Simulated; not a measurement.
Molecule: AlH$_{3}$ (charge 0, singlet). 
Structure (B3LYP-D3(BJ)/def2-TZVP minimum search):
SMILES: [AlH3]
```xyz
4

Al     0.0000     0.0000     0.0000
H      0.6795    -0.4285     1.3607
H     -0.3300     1.5209    -0.2737
H     -0.3495    -1.0923    -1.0870
```
Charge 0, spin multiplicity 1.

Basis-set convergence of Hartree-Fock and MP2 correlation energies (hartree) with the program. Valence correlation only, unless marked. Spin-orbit coupling is left out. Non-relativistic.

| basis | functions | E(HF) | E(corr, MP2) |
|---|---|---|---|
| aug-cc-pV(D+d)Z | 59 | -243.63705 | -0.08089 |
| aug-cc-pV(T+d)Z | 124 | -243.64622 | -0.09580 |
| aug-cc-pV(Q+d)Z | 227 | -243.64901 | -0.10099 |

Extrapolating the two largest sets (X = 3 and 4) as X^-3: E(corr) = (64·(-0.10099) - 27·(-0.09580))/37 = -0.1048 Eh, an estimate of the basis-set limit. The largest set recovers 96.4 % of it, the smallest 77.2 %.
